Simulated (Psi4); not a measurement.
# C5H10 (SMILES C=CC(C)C) at TPSS/def2-SVP, part 2 of 2

Psi4 1.11. Earlier steps stand in the parts before.

## 3. The triplet, same level

calc.py reads:

```python
import psi4

psi4.set_memory(1600000000)
psi4.set_num_threads(1)
psi4.core.set_output_file('run.log', False)

molecule = psi4.geometry("""
0 3
C     -1.650600     0.611500     1.131300
C     -0.550400    -0.127700     1.102700
C      0.571800    -0.035700     0.113600
C      0.789600    -1.393500    -0.552500
C      0.391400     1.059600    -0.922200
H     -2.409300     0.455700     1.889300
H     -1.838800     1.396700     0.407500
H     -0.426900    -0.902500     1.858500
H      1.480200     0.189200     0.691400
H      0.944200    -2.181400     0.188800
H      1.663700    -1.370700    -1.208000
H     -0.080500    -1.667700    -1.155400
H      0.280400     2.041400    -0.456600
H     -0.494200     0.875200    -1.537200
H      1.255500     1.099700    -1.589100
units angstrom
symmetry c1
no_reorient
no_com
""")

options = {'reference': 'uks', 'puream': True, 'e_convergence': 1e-09, 'd_convergence': 1e-08, 'scf_type': 'pk', 'dft_radial_points': 99, 'dft_spherical_points': 590, 'maxiter': 200}
psi4.set_options(options)

e, wfn = psi4.gradient('tpss/def2-SVP', return_wfn=True)
psi4.oeprop(wfn, 'LOWDIN_CHARGES', 'WIBERG_LOWDIN_INDICES', 'MAYER_INDICES', title='TPSS')
print('gradient / Eh bohr^-1')
print(e.np.round(6))
print(f'energy = {wfn.energy():.10f} Eh')
```

Launch:

```
python calc.py
```

run.log:

```text
gradient() will perform analytic gradient computation.

   => Loading Basis Set <=

    Name: DEF2-SVP
    Role: ORBITAL
    Keyword: BASIS

         ---------------------------------------------------------
                                   SCF
                              UKS Reference
                        1 Threads,   1525 MiB Core
         ---------------------------------------------------------

  ==> Geometry <==

    Molecular point group: c1
    Full point group: C1

    Geometry (in Angstrom), charge = 0, multiplicity = 3:

       Center              X                  Y                   Z               Mass
    ------------   -----------------  -----------------  -----------------  -----------------
         C           -1.650600000000     0.611500000000     1.131300000000    12.000000000000
         C           -0.550400000000    -0.127700000000     1.102700000000    12.000000000000
         C            0.571800000000    -0.035700000000     0.113600000000    12.000000000000
[... 11 lines of this table left out ...]
         H            1.255500000000     1.099700000000    -1.589100000000     1.007825032230

  Running in c1 symmetry.

  Rotational constants: A =      0.24500  B =      0.13045  C =      0.09612 [cm^-1]
  Rotational constants: A =   7344.87947  B =   3910.81134  C =   2881.57136 [MHz]
  Nuclear repulsion =  177.632677160204651

  Charge       = 0
  Multiplicity = 3
  Electrons    = 40
  Nalpha       = 21
  Nbeta        = 19

  ==> Algorithm <==

  SCF Algorithm Type is PK.
  DIIS enabled.
  MOM disabled.
  Fractional occupation disabled.
  Guess Type is SAD.
  Energy threshold   = 1.00e-09
  Density threshold  = 1.00e-08
  Integral threshold = 1.00e-12

  ==> Primary Basis <==

  Basis Set: DEF2-SVP
    Blend: DEF2-SVP
    Number of shells: 60
    Number of basis functions: 120
    Number of Cartesian functions: 125
    Spherical Harmonics?: true
    Max angular momentum: 2

  ==> DFT Potential <==

   => LibXC <=

    Version 7.1.2

   => Composite Functional: TPSS <=

    TPSS Meta-GGA XC Functional

    Deriv               =              1
    GGA                 =           TRUE
    Meta                =           TRUE

    Exchange Hybrid     =          FALSE
    MP2 Hybrid          =          FALSE

   => Exchange Functionals <=

    1.0000   XC_MGGA_X_TPSS

   => Correlation Functionals <=

    1.0000   XC_MGGA_C_TPSS

   => LibXC Density Thresholds  <==

    XC_MGGA_C_TPSS:  1.00E-15
    XC_MGGA_X_TPSS:  1.00E-15

   => Molecular Quadrature <=

    Radial Scheme          =       TREUTLER
    Pruning Scheme         =           NONE
    Nuclear Scheme         =       TREUTLER

    Blocking Scheme        =         OCTREE
    BS radius alpha        =              1
    Pruning alpha          =              1
    Radial Points          =             99
    Spherical Points       =            590
    Total Points           =         815004
    Total Blocks           =           5583
    Max Points             =            256
    Max Functions          =            119
    Weights Tolerance      =       1.00E-15

  ==> Integral Setup <==

  Using in-core PK algorithm.
   Calculation information:
      Number of atoms:                  15
      Number of AO shells:              60
      Number of primitives:            110
      Number of atomic orbitals:       125
      Number of basis functions:       120

      Integral cutoff                 1.00e-12
      Number of threads:                 1

  Performing in-core PK
  Using 52714860 doubles for integral storage.
  We computed 1584612 shell quartets total.
  Whereas there are 1675365 unique shell quartets.

  ==> DiskJK: Disk-Based J/K Matrices <==

    J tasked:                  Yes
    K tasked:                   No
    wK tasked:                  No
    Memory [MiB]:             1029
    Schwarz Cutoff:          1E-12

  Cached 2.0% of DFT collocation blocks in 0.110 [GiB].

  Minimum eigenvalue in the overlap matrix is 1.3343794504E-03.
  Reciprocal condition number of the overlap matrix is 1.9713876620E-04.
    Using symmetric orthogonalization.

  ==> Pre-Iterations <==

  SCF Guess: Superposition of Atomic Densities via on-the-fly atomic UHF (no occupation information).

   -------------------------
    Irrep   Nso     Nmo
   -------------------------
     A        120     120
   -------------------------
    Total     120     120
   -------------------------

  ==> Iterations <==

                        Total Energy        Delta E     RMS |[F,P]|

   @UKS iter SAD:  -195.75857975836828   -1.95759e+02   0.00000e+00
   @UKS iter   1:  -195.65361980700081    1.04960e-01   8.48788e-03 DIIS/ADIIS
   @UKS iter   2:  -194.83426046358238    8.19359e-01   1.22687e-02 DIIS/ADIIS
   @UKS iter   3:  -196.23662452752603   -1.40236e+00   1.66832e-03 DIIS/ADIIS
   @UKS iter   4:  -196.25402119116944   -1.73967e-02   9.71152e-04 DIIS/ADIIS
   @UKS iter   5:  -196.26118835551554   -7.16716e-03   2.04228e-04 DIIS/ADIIS
   @UKS iter   6:  -196.26146444456245   -2.76089e-04   9.16794e-05 DIIS
   @UKS iter   7:  -196.26152620394257   -6.17594e-05   2.71576e-05 DIIS
   @UKS iter   8:  -196.26153253076123   -6.32682e-06   8.29589e-06 DIIS
   @UKS iter   9:  -196.26153318984032   -6.59079e-07   3.13477e-06 DIIS
   @UKS iter  10:  -196.26153328603800   -9.61977e-08   8.11905e-07 DIIS
   @UKS iter  11:  -196.26153329100234   -4.96433e-09   3.98297e-07 DIIS
   @UKS iter  12:  -196.26153329217124   -1.16890e-09   1.22329e-07 DIIS
   @UKS iter  13:  -196.26153329227554   -1.04308e-10   4.77166e-08 DIIS
   @UKS iter  14:  -196.26153329229473   -1.91847e-11   1.17469e-08 DIIS
   @UKS iter  15:  -196.26153329229587   -1.13687e-12   3.31848e-09 DIIS
  Energy and wave function converged.
[... 8 lines left out ...]
   @Spin Contamination Metric:   8.437000108E-03
   @S^2 Expected:                2.000000000E+00
   @S^2 Observed:                2.008437000E+00
   @S   Expected:                1.000000000E+00
   @S   Observed:                1.000000000E+00
[... 40 lines left out ...]
    Final Occupation by Irrep:
[... 6 lines left out ...]
  @UKS Final Energy:  -196.26153329229587
[... 3 lines left out ...]
    Nuclear Repulsion Energy =            177.6326771602046506
    One-Electron Energy =                -613.7574697706567122
    Two-Electron Energy =                 270.8269196694259335
    DFT Exchange-Correlation Energy =     -30.9636603512697448
    Empirical Dispersion Energy =           0.0000000000000000
    VV10 Nonlocal Energy =                  0.0000000000000000
    Total Energy =                       -196.2615332922958657
[... 23 lines left out ...]
 Dipole X            :          4.4557755           -4.3745270            0.0812485
 Dipole Y            :         -1.1752719            1.1731420           -0.0021299
 Dipole Z            :         -8.2066072            8.1760891           -0.0305181
[... 91 lines left out ...]
    Weights Tolerance      =       1.00E-15
[... 93 lines left out ...]
                 6                   7                   8                   9                  10

    1     0.46999009549663     0.46670744503909    -0.00620580544328     0.00318094468961     0.00013705592601
    2     0.01346265926437     0.01418880787450     0.47288061084501     0.03302110865405     0.00037739668917
    3     0.00417213502499    -0.00698349169962    -0.00053583014523     0.43348289974778     0.00459333108119
[... 11 lines of this table left out ...]
   15     0.00008549261682     0.00075951782212     0.00130112676236    -0.00070226197814     0.00029362920277

                11                  12                  13                  14                  15

    1     0.00044709974217     0.00043084699561     0.00097675090900     0.00087900761989     0.00086784322954
    2     0.00703781265772    -0.00029769709926    -0.00193528680501    -0.00184354088884     0.00441289329129
    3     0.00365565857007     0.00381423997655     0.00827761033545     0.00876211526905     0.00684610205292
[... 11 lines of this table left out ...]
   15     0.00188964585933    -0.00015384264955    -0.00117901463996    -0.00141546623042     0.00000000000000

  Atomic Valences:

 #  #
 Irrep: 1
      1:    2.898621823321685
      2:    3.074378638053076
      3:    4.132868894897803
      4:    3.948604190804695
      5:    4.001758156153716
      6:    0.971489032973162
      7:    0.989896430117464
      8:    0.981970567391064
      9:    0.955975813313346
     10:    0.989659881010208
     11:    0.990606292794976
     12:    0.993072344062113
     13:    0.982400271466314
     14:    0.987503208745914
     15:    0.989566398422063

  Wiberg Bond Indices using Orthogonal Lowdin Orbitals:

  Total Bond Index:
  Irrep: 1 Size: 15 x 15

                 1                   2                   3                   4                   5

    1     0.00000000000000     1.19106438484728     0.07402500459584     0.01091624660850     0.01432560652719
    2     1.19106438484728     0.00000000000000     1.08986060170755     0.09824633918344     0.04976946527165
    3     0.07402500459584     1.08986060170755     0.00000000000000     1.01268540738958     1.04040007577036
[... 11 lines of this table left out ...]
   15     0.00204998610942     0.01255795005279     0.04268450835124     0.00622583612925     0.95508778156544

                 6                   7                   8                   9                  10

    1     0.98107272213991     0.97882178786995     0.05972908118202     0.00847297814530     0.00122817600761
    2     0.06493724412333     0.05963634369992     0.95183751954925     0.07881340695007     0.00963133643216
    3     0.01586426132678     0.00818529350226     0.04472762852524     0.88407335690555     0.04034804541054
[... 11 lines of this table left out ...]
   15     0.00012518336216     0.00106049346872     0.00134090244332     0.00372702322872     0.00077004798570

                11                  12                  13                  14                  15

    1     0.00450166080630     0.00114815347136     0.00484377851472     0.00368096068180     0.00204998610942
    2     0.02176623256717     0.00972350752490     0.00422450044037     0.00470412965304     0.01255795005279
    3     0.04147446999246     0.03864900410123     0.04171474505529     0.03962360448692     0.04268450835124
[... 11 lines of this table left out ...]
   15     0.00291289631015     0.00042175254679     0.03295487742361     0.03272881044399     0.00000000000000

  Alpha Contribution:
  Irrep: 1 Size: 15 x 15

                 1                   2                   3                   4                   5

    1     0.00000000000000     0.63773766283113     0.03607190205993     0.00586853913590     0.00725686648924
    2     0.63773766283113     0.00000000000000     0.54437117130770     0.04771147297902     0.02510810261282
    3     0.03607190205993     0.54437117130770     0.00000000000000     0.51598638801777     0.52001268234399
[... 11 lines of this table left out ...]
   15     0.00113608700406     0.00658043916878     0.02131469571325     0.00303410999002     0.47728849979398

                 6                   7                   8                   9                  10

    1     0.51010959902891     0.50932331252295     0.03136222105689     0.00432276337339     0.00096211514025
    2     0.03378878046788     0.03153642333452     0.49506811718797     0.03306724467159     0.00589962472792
    3     0.00842613887491     0.00418621487625     0.02269434349341     0.45395845784012     0.02022380944508
[... 11 lines of this table left out ...]
   15     0.00007143476886     0.00053884684780     0.00072067742014     0.00198404914400     0.00040108198725

                11                  12                  13                  14                  15

    1     0.00365318518434     0.00066253833358     0.00314847498529     0.00224481708054     0.00113608700406
    2     0.01372743618274     0.00684941497596     0.00202193458095     0.00204234710178     0.00658043916878
    3     0.02088406473425     0.01957259499368     0.02086887543739     0.01990722956094     0.02131469571325
[... 11 lines of this table left out ...]
   15     0.00151201847096     0.00021423315418     0.01647330555492     0.01637847714169     0.00000000000000

  Beta Contribution:
  Irrep: 1 Size: 15 x 15

                 1                   2                   3                   4                   5

    1     0.00000000000000     0.55332672201615     0.03795310253590     0.00504770747260     0.00706874003795
    2     0.55332672201615     0.00000000000000     0.54548943039985     0.05053486620442     0.02466136265883
    3     0.03795310253590     0.54548943039985     0.00000000000000     0.49669901937180     0.52038739342637
[... 11 lines of this table left out ...]
   15     0.00091389910536     0.00597751088401     0.02136981263799     0.00319172613923     0.47779928177146

                 6                   7                   8                   9                  10

    1     0.47096312311100     0.46949847534699     0.02836686012513     0.00415021477191     0.00026606086735
    2     0.03114846365545     0.02809992036541     0.45676940236129     0.04574616227848     0.00373171170424
    3     0.00743812245187     0.00399907862601     0.02203328503183     0.43011489906543     0.02012423596546
[... 11 lines of this table left out ...]
   15     0.00005374859330     0.00052164662092     0.00062022502318     0.00174297408472     0.00036896599845

                11                  12                  13                  14                  15

    1     0.00084847562196     0.00048561513778     0.00169530352943     0.00143614360125     0.00091389910536
    2     0.00803879638442     0.00287409254894     0.00220256585942     0.00266178255126     0.00597751088401
    3     0.02059040525821     0.01907640910755     0.02084586961790     0.01971637492599     0.02136981263799
[... 11 lines of this table left out ...]
   15     0.00140087783919     0.00020751939261     0.01648157186869     0.01635033330229     0.00000000000000

  Atomic Valences:

 #  #
 Irrep: 1
      1:    3.335880527507192
      2:    3.646772962002939
      3:    4.414316007120833
      4:    4.117494045960923
      5:    4.110199776989997
      6:    1.105045122908327
      7:    1.116058914798666
      8:    1.111885220156311
      9:    1.100933975488550
     10:    1.096118438954290
     11:    1.100930169352794
     12:    1.097478261427681
     13:    1.096004683798901
     14:    1.097048066924845
     15:    1.094648049421294
```

Standard output:

```text
gradient / Eh bohr^-1
[[ 0.167041 -0.114481 -0.003548]
 [-0.169347  0.115874  0.003619]
 [ 0.010827 -0.000233 -0.007142]
 [-0.002381  0.003938  0.001508]
 [-0.000318 -0.001771  0.001441]
 [ 0.007277 -0.001251 -0.00452 ]
 [ 0.004146 -0.006016  0.003785]
 [-0.00291   0.005479 -0.004041]
 [-0.01163  -0.001539 -0.003252]
 [-0.001087  0.005337 -0.005125]
 [-0.008012  0.000272  0.005798]
 [ 0.006045  0.001966  0.004171]
 [ 0.000537 -0.007464 -0.002628]
 [ 0.005843  0.000727  0.00497 ]
 [-0.006036 -0.000839  0.004974]]
energy = -196.2615332923 Eh
```

It took 2.5 min on 1 thread of Intel Xeon 6975P-C (Granite Rapids), shared host; peak memory 0.8 GiB.

## 4. Summary of results

What follows sums up all 2 parts.

Level: TPSS/def2-SVP.

| quantity | value |
| --- | --- |
| singlet: total energy | -196.42691 Eh |
| singlet: dipole moment | 0.41 D |
| singlet: HOMO energy | -6.15 eV |
| singlet: LUMO energy | -0.17 eV |
| singlet: HOMO–LUMO gap | 5.98 eV |
| singlet: largest force on an atom | 0.576 eV/Å |
| triplet: total energy | -196.26153 Eh |
| triplet: dipole moment | 0.22 D |
| triplet: HOMO energy (highest over α and β) | -1.70 eV |
| triplet: ⟨S²⟩ | 2.008 |
| triplet: largest force on an atom | 10.553 eV/Å |
| vertical energy of the triplet above the singlet | 4.500 eV |

What this shows: At this shape the triplet lies 4.50 eV (104 kcal/mol) above the singlet. The largest force (singlet) is 0.58 eV/Å: the shape isn't a stationary point for this species at this level.
